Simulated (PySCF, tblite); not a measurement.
# C₃H₈B−: metal-cation adducts, part 2 of 3

tblite 0.8.0 and PySCF 2.14.0. Atoms count from 0.

### Step 10. Single point (Ag+): PBE0-D3(BJ)/ma-def2-TZVP

Geometry: atom.

Job settings and geometry (Å):

```
{"job": {"kind": "sp", "xc": "PBE0", "basis": "ma-def2-TZVP", "d3": "d3bj", "grid": 2}, "charge": 1, "multiplicity": 1}
Ag     0.000000     0.000000     0.000000
```

The program printed:

```text
coarse grid: 8208 points
cycle   1  E = -145.6462594073  dE = -9.507e+00  |g| = 2.778e+00  |ddm| = 4.767e+00
cycle   2  E = -142.5693560736  dE =  3.077e+00  |g| = 4.959e+00  |ddm| = 3.649e+00
cycle   3  E = -146.6542875288  dE = -4.085e+00  |g| = 4.190e-01  |ddm| = 2.856e+00
cycle   4  E = -146.6844335602  dE = -3.015e-02  |g| = 1.965e-02  |ddm| = 2.346e-01
cycle   5  E = -146.6844794856  dE = -4.593e-05  |g| = 3.908e-03  |ddm| = 1.317e-02
cycle   6  E = -146.6844819004  dE = -2.415e-06  |g| = 3.060e-04  |ddm| = 3.036e-03
final grid: 14440 points
cycle   7  E = -146.6844820144  dE = -2.316e-08  |g| = 3.369e-04  |ddm| = 6.188e-04
cycle   8  E = -146.6844820098  dE =  4.528e-09  |g| = 4.070e-04  |ddm| = 3.651e-04
cycle   9  E = -146.6844820308  dE = -2.094e-08  |g| = 6.695e-06  |ddm| = 1.823e-04
cycle  10  E = -146.6844820309  dE = -8.299e-11  |g| = 1.520e-07  |ddm| = 4.113e-05
converged SCF energy = -146.6844820309
```

Wall time 0.37 s (1 thread of Arm Neoverse N1, shared host).

### Step 11. Relaxing the molecule with GFN2-xTB

This step treats C₃H₈BBe+, `[BH3-]/C=C/C.[Be+2]`.

Job settings and geometry (Å):

```
{"job": {"kind": "relax", "xc": "GFN2-xTB", "basis": "xTB"}, "charge": 1, "multiplicity": 1}
B      2.063400     0.205900    -0.069400
C      0.443800     0.381800    -0.240200
C     -0.513200    -0.433100     0.239700
C     -2.009800    -0.196900     0.036000
H      2.342400    -0.824200     0.585300
H      2.507400     1.215400     0.510100
H      2.578700     0.178600    -1.210400
H      0.100400     1.271400    -0.767200
H     -0.236200    -1.336700     0.796900
H     -2.553100    -0.124200     1.027000
H     -2.500800    -1.049300    -0.493900
H     -2.211800     0.705100    -0.515400
Be     0.444200    -0.374700    -1.808700
```

The program printed:

```text
step      E/eV     max force
  0    -321.90740    2.493
  1    -322.13900    1.744
  2    -322.33781    1.832
  3    -322.48207    1.934
  4    -322.91407    2.241
  5    -323.32696    2.594
  6    -323.58329    2.432
  7    -323.78433    1.801
  8    -324.07563    1.243
  9    -324.15609    1.147
 10    -324.29645    1.432
 11    -324.38396    1.119
 12    -324.48560    1.155
 13    -324.63984    1.091
 14    -324.73258    1.033
 15    -324.80003    0.506
 16    -324.82670    0.348
 17    -324.84382    0.302
 18    -324.86007    0.332
 19    -324.87236    0.327
 20    -324.88565    0.340
 21    -324.90085    0.358
 22    -324.92036    0.576
 23    -324.94401    0.609
 24    -324.96852    0.460
 25    -324.98270    0.393
 26    -324.99330    0.301
 27    -325.00084    0.272
 28    -325.01037    0.257
 29    -325.01602    0.268
 30    -325.02149    0.186
 31    -325.02482    0.177
 32    -325.02855    0.189
 33    -325.03224    0.260
 34    -325.03532    0.195
 35    -325.03711    0.115
 36    -325.03829    0.100
 37    -325.03958    0.152
 38    -325.04108    0.154
 39    -325.04236    0.097
 40    -325.04328    0.097
 41    -325.04407    0.082
 42    -325.04484    0.111
 43    -325.04551    0.092
 44    -325.04605    0.061
 45    -325.04653    0.059
 46    -325.04700    0.062
 47    -325.04740    0.055
 48    -325.04773    0.042
 49    -325.04804    0.053
 50    -325.04840    0.068
 51    -325.04879    0.056
 52    -325.04921    0.056
 53    -325.04972    0.057
 54    -325.05035    0.087
 55    -325.05108    0.092
 56    -325.05181    0.070
 57    -325.05257    0.077
 58    -325.05369    0.130
 59    -325.05580    0.238
 60    -325.05817    0.414
 61    -325.06382    0.356
 62    -325.06985    0.531
 63    -325.08161    0.630
 64    -325.09465    0.562
 65    -325.12603    0.912
 66    -325.08909    0.778
 67    -325.19199    0.456
 68    -325.19417    0.711
 69    -325.21804    0.342
 70    -325.22586    0.514
 71    -325.23230    0.292
 72    -325.23584    0.191
 73    -325.23961    0.142
 74    -325.24179    0.096
 75    -325.24405    0.100
 76    -325.24670    0.079
 77    -325.24868    0.091
 78    -325.25029    0.095
 79    -325.25149    0.088
 80    -325.25258    0.093
 81    -325.25391    0.105
 82    -325.25611    0.149
 83    -325.25942    0.171
 84    -325.26293    0.140
 85    -325.26584    0.137
 86    -325.26826    0.118
 87    -325.27019    0.112
 88    -325.27238    0.113
 89    -325.27450    0.104
 90    -325.27661    0.102
 91    -325.27911    0.132
 92    -325.28237    0.145
 93    -325.28594    0.138
 94    -325.28882    0.156
 95    -325.29134    0.096
 96    -325.29248    0.076
 97    -325.29307    0.063
 98    -325.29367    0.054
 99    -325.29429    0.044
100    -325.29463    0.049
101    -325.29501    0.046
102    -325.29530    0.050
103    -325.29554    0.040
104    -325.29576    0.039
105    -325.29603    0.049
106    -325.29631    0.052
107    -325.29668    0.062
108    -325.29724    0.073
109    -325.29814    0.080
110    -325.29941    0.115
111    -325.30083    0.121
112    -325.30191    0.084
113    -325.30268    0.073
114    -325.30340    0.070
115    -325.30419    0.062
116    -325.30505    0.094
117    -325.30600    0.083
118    -325.30691    0.088
119    -325.30756    0.093
120    -325.30789    0.068
121    -325.30832    0.050
122    -325.30865    0.045
123    -325.30904    0.034
124    -325.30946    0.039
125    -325.30972    0.049
126    -325.30988    0.033
127    -325.31002    0.021
128    -325.31013    0.021
129    -325.31019    0.026
130    -325.31024    0.016
131    -325.31031    0.026
132    -325.31037    0.027
133    -325.31044    0.022
134    -325.31051    0.025
135    -325.31060    0.031
136    -325.31069    0.033
137    -325.31081    0.032
138    -325.31093    0.028
139    -325.31105    0.020
140    -325.31113    0.019
141    -325.31118    0.018
142    -325.31122    0.015
143    -325.31126    0.017
144    -325.31129    0.022
145    -325.31133    0.013
146    -325.31136    0.016
147    -325.31138    0.009
```

Step by step: (not every step is listed)

| step | energy from step 0 (eV) | largest force (eV/Å) |
| --- | --- | --- |
| 0 | 0.0000 | 2.4925 |
| 1 | -0.2316 | 1.7437 |
| 2 | -0.4304 | 1.8322 |
| 3 | -0.5747 | 1.9340 |
| 4 | -1.0067 | 2.2408 |
| 5 | -1.4196 | 2.5943 |
| 6 | -1.6759 | 2.4320 |
| 7 | -1.8769 | 1.8009 |
| 8 | -2.1682 | 1.2435 |
| 21 | -2.9934 | 0.3582 |
| 34 | -3.1279 | 0.1953 |
| 47 | -3.1400 | 0.0552 |
| 60 | -3.1508 | 0.4145 |
| 73 | -3.3322 | 0.1417 |
| 86 | -3.3609 | 0.1176 |
| 99 | -3.3869 | 0.0440 |
| 112 | -3.3945 | 0.0840 |
| 125 | -3.4023 | 0.0493 |
| 138 | -3.4035 | 0.0278 |
| 142 | -3.4038 | 0.0152 |
| 143 | -3.4039 | 0.0173 |
| 144 | -3.4039 | 0.0222 |
| 145 | -3.4039 | 0.0130 |
| 146 | -3.4040 | 0.0163 |
| 147 | -3.4040 | 0.0088 |

Close pairs (by a distance rule), those that changed most:

| bond | before (Å) | after (Å) | change (Å) |
| --- | --- | --- | --- |
| B0–H6 | 1.252 | 3.242 | +1.990 |
| H5–Be12 | 3.487 | 1.522 | -1.966 |
| H6–Be12 | 2.285 | 1.281 | -1.004 |
| B0–Be12 | 2.446 | 1.985 | -0.461 |
| H7–Be12 | 1.978 | 1.586 | -0.392 |
| C1–Be12 | 1.741 | 1.949 | +0.208 |
| B0–C1 | 1.638 | 1.510 | -0.128 |
| B0–H4 | 1.252 | 1.160 | -0.092 |

The end geometry stands in the next job.

### Step 12. Harmonic vibrations with GFN2-xTB

Job settings and geometry (Å):

```
{"job": {"kind": "ir", "xc": "GFN2-xTB", "basis": "xTB"}, "charge": 1, "multiplicity": 1}
B      1.848702    -0.044001     0.478072
C      0.439535     0.075754    -0.050625
C     -0.692169    -0.487394     0.448820
C     -2.053999    -0.255872    -0.021605
H      2.165075    -0.592572     1.450266
H      2.715419     0.499206    -0.221113
H      1.917761     0.847055    -2.638241
H      0.245596     0.783195    -0.902470
H     -0.585942    -1.171787     1.285096
H     -2.665868     0.114120     0.805639
H     -2.513045    -1.209101    -0.296693
H     -2.112598     0.435725    -0.859039
Be     1.746981     0.624926    -1.388272
```

The program printed:

```text
mode    cm-1     km/mol
  1      76.5      7.74
  2     153.5     14.41
  3     175.6     14.00
  4     212.1      2.86
  5     325.8    244.17
  6     405.1     98.30
  7     433.2     73.48
  8     467.3     71.88
  9     501.1     58.73
 10     522.4     21.69
 11     702.2      2.83
 12     784.6    101.79
 13     848.9     77.70
 14     904.8     53.36
 15     938.0     43.77
 16     967.2      4.39
 17    1061.5     12.39
 18    1166.9      3.78
 19    1234.3      8.51
 20    1270.6     23.09
 21    1315.2     27.27
 22    1342.1    238.23
 23    1396.5     19.78
 24    1436.1     84.02
 25    1580.4    458.44
 26    1991.0     79.60
 27    2034.1     41.15
 28    2546.9     72.26
 29    2750.2     20.93
 30    2959.6      7.89
 31    2992.4     26.30
 32    3030.3      2.54
 33    3051.9      6.97
ZPE 248.693  H(298)-E 271.022  G(298)-E 170.225 kJ/mol  S 338.08 J/(mol K)
```

The strongest bands and the atoms that carry them (share of the mass-weighted mode):

| cm⁻¹ | km/mol | atoms |
| --- | --- | --- |
| 326 | 244.2 | H6 55 %, Be12 17 %, H4 10 % |
| 405 | 98.3 | Be12 51 %, C1 14 % |
| 785 | 101.8 | H5 33 %, H4 25 %, B0 24 % |
| 849 | 77.7 | H4 46 %, H5 21 %, B0 19 % |
| 1342 | 238.2 | H9 39 %, H10 39 %, C3 13 % |
| 1436 | 84.0 | H11 36 %, H10 23 %, H9 21 %, C3 11 % |
| 1580 | 458.4 | C2 47 %, C1 40 % |
| 1991 | 79.6 | H5 92 % |

### Step 13. Optimising the geometry at PBE0-D3(BJ)/ma-def2-SVP

This step treats C3H8BBe+, `[BH3-]/C=C/C.[Be+2]`.

Settings changed since step 12:

```diff
@@ -1,2 +1,2 @@
-{"job": {"kind": "ir", "xc": "GFN2-xTB", "basis": "xTB"}, "charge": 1, "multiplicity": 1}
+{"job": {"xc": "PBE0", "basis": "ma-def2-SVP", "d3": "d3bj", "grid": 1, "kind": "geom"}, "charge": 1, "multiplicity": 1}
 B      1.848702    -0.044001     0.478072
```

The program printed:

```text
step   0  E = -158.07697588  max force = 0.025595
step   1  E = -158.08266961  max force = 0.010691
step   2  E = -158.08353700  max force = 0.006143
step   3  E = -158.08360936  max force = 0.003047
step   4  E = -158.08368245  max force = 0.003042
step   5  E = -158.08371678  max force = 0.000740
step   6  E = -158.08373094  max force = 0.000691
step   7  E = -158.08373866  max force = 0.000781
step   8  E = -158.08374211  max force = 0.000552
step   9  E = -158.08374488  max force = 0.000344
optimisation converged
```

It took 60 s on 1 thread of Arm Neoverse N1, shared host.

Relaxation path:

| step | energy from step 0 (eV) | largest force component (eV/Å) |
| --- | --- | --- |
| 0 | 0.0000 | 1.3161 |
| 1 | -0.1549 | 0.5498 |
| 2 | -0.1785 | 0.3159 |
| 3 | -0.1805 | 0.1567 |
| 4 | -0.1825 | 0.1564 |
| 5 | -0.1834 | 0.0381 |
| 6 | -0.1838 | 0.0355 |
| 7 | -0.1840 | 0.0402 |
| 8 | -0.1841 | 0.0284 |
| 9 | -0.1842 | 0.0177 |

Distances of close pairs at the start and the end, largest changes first:

| bond | before (Å) | after (Å) | change (Å) |
| --- | --- | --- | --- |
| H7–Be12 | 1.586 | 1.732 | +0.146 |
| C1–Be12 | 1.949 | 1.858 | -0.091 |
| H5–Be12 | 1.522 | 1.588 | +0.066 |
| B0–Be12 | 1.985 | 1.928 | -0.057 |
| H6–Be12 | 1.281 | 1.319 | +0.038 |
| B0–H4 | 1.160 | 1.192 | +0.032 |
| C1–C2 | 1.359 | 1.380 | +0.021 |
| B0–H5 | 1.239 | 1.255 | +0.016 |

The next job starts from the end point, and lists it.

| at the end point | value |
| --- | --- |
| point group (found at 0.08 Å tolerance) | C1 |
| rotational constants (GHz, main isotopes) | 13.114, 3.029, 2.537 |

### Step 14. Single point (C₃H₈BBe+): PBE0-D3(BJ)/ma-def2-TZVP

Geometry: PBE0-D3(BJ)/ma-def2-SVP.

Job settings and geometry (Å):

```
{"job": {"kind": "sp", "xc": "PBE0", "basis": "ma-def2-TZVP", "d3": "d3bj", "grid": 2}, "charge": 1, "multiplicity": 1}
B      1.811315     0.005202     0.467695
C      0.431204     0.198227    -0.134232
C     -0.676605    -0.405674     0.425822
C     -2.064576    -0.231305     0.015204
H      2.078648    -0.547827     1.489629
H      2.801245     0.362216    -0.216053
H      2.012158     0.662741    -2.686217
H      0.154656     0.898428    -0.965969
H     -0.494423    -1.083020     1.271902
H     -2.653679     0.112093     0.887701
H     -2.495107    -1.225727    -0.213129
H     -2.209460     0.449100    -0.832715
Be     1.759839     0.424854    -1.413153
```

The program printed:

```text
coarse grid: 10368 points
cycle   1  E = -158.2387361296  dE =  6.624e-01  |g| = 2.930e-01  |ddm| = 2.889e+00
cycle   2  E = -158.2433771533  dE = -4.641e-03  |g| = 2.839e-01  |ddm| = 7.816e-01
cycle   3  E = -158.2611144722  dE = -1.774e-02  |g| = 7.041e-02  |ddm| = 2.198e-01
cycle   4  E = -158.2622022933  dE = -1.088e-03  |g| = 3.132e-02  |ddm| = 8.272e-02
cycle   5  E = -158.2624860703  dE = -2.838e-04  |g| = 5.148e-03  |ddm| = 2.973e-02
cycle   6  E = -158.2624936753  dE = -7.605e-06  |g| = 9.541e-04  |ddm| = 6.879e-03
final grid: 98840 points
cycle   7  E = -158.2511636720  dE = -6.178e-05  |g| = 5.905e-03  |ddm| = 8.441e-02
cycle   8  E = -158.2511620688  dE =  1.603e-06  |g| = 6.328e-03  |ddm| = 9.887e-03
cycle   9  E = -158.2511725126  dE = -1.044e-05  |g| = 8.509e-04  |ddm| = 5.130e-03
cycle  10  E = -158.2511727096  dE = -1.970e-07  |g| = 2.779e-04  |ddm| = 1.001e-03
cycle  11  E = -158.2511727283  dE = -1.872e-08  |g| = 9.935e-05  |ddm| = 2.479e-04
cycle  12  E = -158.2511727305  dE = -2.225e-09  |g| = 2.465e-05  |ddm| = 8.265e-05
converged SCF energy = -158.2511727305
```

It took 13 s on 1 thread of Arm Neoverse N1, shared host.

### Step 15. Single point (Be (+2)): PBE0-D3(BJ)/ma-def2-TZVP

Geometry: atom.

Job settings and geometry (Å):

```
{"job": {"kind": "sp", "xc": "PBE0", "basis": "ma-def2-TZVP", "d3": "d3bj", "grid": 2}, "charge": 2, "multiplicity": 1}
Be     0.000000     0.000000     0.000000
```

The program printed:

```text
coarse grid: 1064 points
cycle   1  E = -13.6271802090  dE =  1.007e+00  |g| = 7.631e-02  |ddm| = 1.209e+00
cycle   2  E = -13.6275970855  dE = -4.169e-04  |g| = 8.429e-03  |ddm| = 3.052e-02
cycle   3  E = -13.6276002598  dE = -3.174e-06  |g| = 1.275e-04  |ddm| = 1.544e-03
final grid: 11032 points
cycle   4  E = -13.6281141463  dE = -2.626e-09  |g| = 1.965e-05  |ddm| = 8.774e-05
converged SCF energy = -13.6281141463
```

Run time: 0.09 s. Hardware: 1 thread of Arm Neoverse N1, shared host.

### Step 16. Relaxing the molecule with GFN2-xTB

This step treats C3H8BNa, `[BH3-]/C=C/C.[Na+]`.

Job settings and geometry (Å):

```
{"job": {"kind": "relax", "xc": "GFN2-xTB", "basis": "xTB"}, "charge": 0, "multiplicity": 1}
B      2.063400     0.205900    -0.069400
C      0.443800     0.381800    -0.240200
C     -0.513200    -0.433100     0.239700
C     -2.009800    -0.196900     0.036000
H      2.342400    -0.824200     0.585300
H      2.507400     1.215400     0.510100
H      2.578700     0.178600    -1.210400
H      0.100400     1.271400    -0.767200
H     -0.236200    -1.336700     0.796900
H     -2.553100    -0.124200     1.027000
H     -2.500800    -1.049300    -0.493900
H     -2.211800     0.705100    -0.515400
Na     0.444600    -0.685400    -2.474800
```

The program printed:

```text
step      E/eV     max force
  0    -323.84808    1.518
  1    -323.93509    0.816
  2    -323.97883    0.718
  3    -324.00700    0.619
  4    -324.03525    0.601
  5    -324.07065    0.563
  6    -324.11833    0.692
  7    -324.17157    0.865
  8    -324.22773    0.832
  9    -324.26364    0.545
 10    -324.29888    0.454
 11    -324.32267    0.564
 12    -324.34900    0.607
 13    -324.36492    0.378
 14    -324.37555    0.261
 15    -324.38336    0.288
 16    -324.39472    0.343
 17    -324.40063    0.228
 18    -324.40485    0.168
 19    -324.40847    0.157
 20    -324.41211    0.212
 21    -324.41506    0.162
 22    -324.41683    0.106
 23    -324.41826    0.103
 24    -324.42045    0.187
 25    -324.42371    0.251
 26    -324.42734    0.207
 27    -324.43039    0.159
 28    -324.43319    0.138
 29    -324.43694    0.262
 30    -324.44337    0.404
 31    -324.45253    0.431
 32    -324.46160    0.283
 33    -324.46989    0.240
 34    -324.47801    0.203
 35    -324.48660    0.306
 36    -324.49452    0.262
 37    -324.49995    0.192
 38    -324.50279    0.135
 39    -324.50556    0.128
 40    -324.50738    0.138
 41    -324.51035    0.172
 42    -324.51311    0.174
 43    -324.51532    0.119
 44    -324.51672    0.101
 45    -324.51803    0.087
 46    -324.51949    0.132
 47    -324.52152    0.148
 48    -324.52344    0.125
 49    -324.52471    0.113
 50    -324.52579    0.079
 51    -324.52672    0.101
 52    -324.52776    0.090
 53    -324.52866    0.065
 54    -324.52934    0.056
 55    -324.52981    0.065
 56    -324.53029    0.066
 57    -324.53070    0.052
 58    -324.53109    0.059
 59    -324.53150    0.070
 60    -324.53190    0.053
 61    -324.53222    0.038
 62    -324.53245    0.035
 63    -324.53265    0.035
 64    -324.53282    0.034
 65    -324.53296    0.027
 66    -324.53307    0.022
 67    -324.53320    0.028
 68    -324.53334    0.033
 69    -324.53352    0.049
 70    -324.53371    0.053
 71    -324.53396    0.044
 72    -324.53426    0.038
 73    -324.53455    0.031
 74    -324.53474    0.026
 75    -324.53484    0.024
 76    -324.53492    0.021
 77    -324.53503    0.023
 78    -324.53515    0.029
 79    -324.53526    0.033
 80    -324.53536    0.030
 81    -324.53548    0.031
 82    -324.53568    0.040
 83    -324.53598    0.046
 84    -324.53629    0.048
 85    -324.53652    0.032
 86    -324.53670    0.043
 87    -324.53694    0.051
 88    -324.53741    0.060
 89    -324.53793    0.060
 90    -324.53833    0.048
 91    -324.53857    0.056
 92    -324.53882    0.053
 93    -324.53912    0.046
 94    -324.53977    0.048
 95    -324.53988    0.023
 96    -324.53998    0.023
 97    -324.54014    0.027
 98    -324.54025    0.031
 99    -324.54039    0.019
100    -324.54043    0.015
101    -324.54045    0.012
102    -324.54047    0.011
103    -324.54049    0.012
104    -324.54050    0.007
```

Relaxation path: (not every step is listed)

| step | energy from step 0 (eV) | largest force (eV/Å) |
| --- | --- | --- |
| 0 | 0.0000 | 1.5180 |
| 1 | -0.0870 | 0.8164 |
| 2 | -0.1308 | 0.7184 |
| 3 | -0.1589 | 0.6190 |
| 4 | -0.1872 | 0.6011 |
| 5 | -0.2226 | 0.5625 |
| 6 | -0.2703 | 0.6924 |
| 7 | -0.3235 | 0.8646 |
| 8 | -0.3797 | 0.8320 |
| 17 | -0.5525 | 0.2280 |
| 26 | -0.5793 | 0.2068 |
| 35 | -0.6385 | 0.3056 |
| 44 | -0.6686 | 0.1013 |
| 53 | -0.6806 | 0.0654 |
| 62 | -0.6844 | 0.0345 |
| 71 | -0.6859 | 0.0440 |
| 80 | -0.6873 | 0.0304 |
| 89 | -0.6899 | 0.0600 |
| 98 | -0.6922 | 0.0314 |
| 99 | -0.6923 | 0.0193 |
| 100 | -0.6924 | 0.0146 |
| 101 | -0.6924 | 0.0117 |
| 102 | -0.6924 | 0.0112 |
| 103 | -0.6924 | 0.0116 |
| 104 | -0.6924 | 0.0067 |

Distances of close pairs at the start and the end, largest changes first:

| bond | before (Å) | after (Å) | change (Å) |
| --- | --- | --- | --- |
| H4–Na12 | 3.603 | 1.885 | -1.718 |
| B0–Na12 | 3.033 | 2.235 | -0.798 |
| H6–Na12 | 2.627 | 1.984 | -0.642 |
| C1–Na12 | 2.476 | 2.745 | +0.268 |
| B0–H5 | 1.246 | 1.181 | -0.065 |
| C3–H9 | 1.132 | 1.091 | -0.041 |
| B0–C1 | 1.638 | 1.598 | -0.040 |
| B0–H4 | 1.252 | 1.282 | +0.030 |

The final coordinates are the input of the step that follows.

### Step 17. Harmonic vibrations with GFN2-xTB

Job settings and geometry (Å):

```
{"job": {"kind": "ir", "xc": "GFN2-xTB", "basis": "xTB"}, "charge": 0, "multiplicity": 1}
B      1.910671     0.355644    -0.284807
C      0.324937     0.537769    -0.209131
C     -0.591398    -0.386284     0.030168
C     -2.074938    -0.169558     0.091750
H      2.216251    -0.782528     0.220675
H      2.521877     1.212748     0.250804
H      2.215782     0.325969    -1.517977
H     -0.047649     1.548163    -0.370676
H     -0.282869    -1.413853     0.270002
H     -2.454408    -0.409464     1.086588
H     -2.595333    -0.811347    -0.622564
H     -2.319282     0.867704    -0.129959
Na     1.632166    -1.566426    -1.391131
```

The program printed:

```text
mode    cm-1     km/mol
  1      65.9      8.87
  2     138.7     10.20
  3     171.8      3.40
  4     202.2      6.32
  5     254.9      1.26
  6     303.8     17.77
  7     395.4     25.65
  8     490.9      5.58
  9     661.0      6.16
 10     794.8     13.83
 11     867.6     26.63
 12     903.4     33.40
 13     983.1     28.64
 14    1002.4     47.22
 15    1034.9      0.20
 16    1093.2     33.37
 17    1121.2    219.80
 18    1192.4     26.96
 19    1223.2     59.88
 20    1251.3      2.40
 21    1291.8      5.55
 22    1401.2      0.94
 23    1486.7      3.35
 24    1495.9      3.27
 25    1627.0    819.90
 26    1706.9      6.75
 27    1825.1    295.23
 28    2517.6    201.88
 29    2817.8    201.74
 30    2957.1     58.17
 31    2970.3     87.65
 32    2982.2     62.21
 33    3023.6     49.99
ZPE 252.743  H(298)-E 274.816  G(298)-E 171.776 kJ/mol  S 345.60 J/(mol K)
```

Which atoms move in the most intense modes:

| cm⁻¹ | km/mol | atoms |
| --- | --- | --- |
| 1121 | 219.8 | B0 29 %, H6 24 %, H5 23 %, H4 19 % |
| 1223 | 59.9 | H5 37 %, H4 35 % |
| 1627 | 819.9 | H4 58 %, H6 33 % |
| 1825 | 295.2 | H6 62 %, H4 34 % |
| 2518 | 201.9 | H5 92 % |
| 2818 | 201.7 | H8 93 % |
| 2970 | 87.7 | H7 92 % |
| 2982 | 62.2 | H9 78 %, H10 16 % |

(Part 2 of 3 ends here.)
